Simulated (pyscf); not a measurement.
Elementary routes open to silanol (HO–SiH₃) + F–CH•–F in the gas phase (doublet surface):
A. •O–SiH₃ + F–CH₂–F (H–O broken; C–H formed)
B. F–CH(F)–O–SiH₃ + H atom (H•) (H–O broken; C–O formed)

PySCF, gas phase, ωB97X-D3(BJ)/def2-SVP geometries.

**Question.** Rank the routes by free-energy barrier at 1200 K, lowest first, for ωB97M-D3(BJ)/def2-TZVP energies (ideal gas, 1 atm, RRHO with modes under 100 cm⁻¹ raised to 100, one conformer, R ln 2 for chiral ones without a mode under 150 cm⁻¹).

**Answer.** A (61.7 kcal/mol), B (90.4 kcal/mol)

Route A is the fastest of these, ahead of the next by 28.7 kcal/mol. The most stable products are those of A (ΔG = +20.0 kcal/mol), so kinetics and thermodynamics agree. At 298 K A is still the fastest. Only these routes are compared; each barrier is that of the saddle found, and lower ones may exist. The orbital near-degeneracy of the XH₃O or XH₃S radical is left out.
